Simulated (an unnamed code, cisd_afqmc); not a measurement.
First ionisation energies of Ga, Ge, As, Se, Br in eV. Measured values are NIST's in pymatgen's periodic table, between the lowest fine-structure levels. Functionals: unnamed code, def2-TZVPD. High levels (unnamed code, AFQMC by cisd_afqmc): Ga CCSD(T)/CBS(aug-cc-pVTZ,aug-cc-pVQZ) + [AFQMC/CISD - CCSD(T)]/aug-cc-pVQZ; Ge CCSD(T)/CBS(aug-cc-pVTZ,aug-cc-pVQZ) + [CCSDT(Q) - CCSD(T)]/aug-cc-pVQZ + [FCI - CCSDT(Q)]/aug-cc-pVTZ; As CCSD(T)/CBS(aug-cc-pVTZ,aug-cc-pVQZ) + [CCSDT(Q) - CCSD(T)]/aug-cc-pVQZ + [CCSDTQ - CCSDT(Q)]/aug-cc-pVTZ; Se CCSD(T)/CBS(aug-cc-pVTZ,aug-cc-pVQZ) + [CCSDT(Q) - CCSD(T)]/aug-cc-pVQZ + [CCSDTQ - CCSDT(Q)]/aug-cc-pVTZ; Br CCSD(T)/CBS(aug-cc-pVTZ,aug-cc-pVQZ) + [CCSDT(Q) - CCSD(T)]/aug-cc-pVQZ + [CCSDTQ - CCSDT(Q)]/aug-cc-pVTZ. Open shells are spin-unrestricted; no spin-orbit coupling. Correlated methods leave the cores frozen (noble-gas shells, and filled d and f shells in the p block). No relativity. The Monte Carlo rows (phaseless AFQMC, CISD trial, step 0.005/hartree) carry one-sigma bars that omit the constraint's bias. Outlying blocks are dropped, and bars are widened where a walk drifts. Over all cases where full CI ran beside it in this data, AFQMC minus full CI had a median of +0.1 mEh and passed +0.4 mEh in a tenth of the cases. CBS(X,Y): correlation extrapolated as X^-3, Hartree-Fock from the larger set. A bracket is a step between two methods taken in the basis named. Full CI freezes restricted core orbitals, also for open shells; the composite that ends in it estimates full CI at the basis-set limit. Where a partner has so few electrons that a lower coupled-cluster level is exact, that level stands in. The measured values contain spin-orbit coupling and the computed ones don't. Its share is as large as many of the differences here, and largest for As, whose ion it lowers while the atom is hardly touched. So the errors below include this missing term and don't rank the levels' treatment of correlation. The column CCSD(T)/CBS is the first term of each high level. The series is shown whole; no atom was dropped.

```csv
atom,spins,measured,PBE,wB97M-V,PBE0,r2SCAN,CCSD(T)/CBS,high level
Ga,doublet to singlet,6.00,5.97,5.86,6.00,6.12,5.89,5.89 ± 0.01
Ge,triplet to doublet,7.90,7.90,7.76,7.94,8.08,7.87,7.88
As,quartet to triplet,9.79,9.90,9.75,9.97,10.12,9.97,9.98
Se,triplet to quartet,9.75,9.68,9.65,9.66,9.72,9.62,9.62
Br,doublet to triplet,11.81,11.82,11.80,11.83,11.90,11.86,11.86
```

Give each level's mean, mean absolute and median absolute error against the measured values, and its worst case.

PBE: mean +0.00, mean absolute 0.04, median absolute 0.03, worst As (+0.11); wB97M-V: mean -0.09, mean absolute 0.09, median absolute 0.10, worst Ga and Ge (-0.14 each); PBE0: mean +0.03, mean absolute 0.07, median absolute 0.04, worst As (+0.18); r2SCAN: mean +0.14, mean absolute 0.15, median absolute 0.12, worst As (+0.33); CCSD(T)/CBS: mean -0.01, mean absolute 0.10, median absolute 0.11, worst As (+0.18); high level: mean -0.00, mean absolute 0.10, median absolute 0.11, worst As (+0.19) eV.
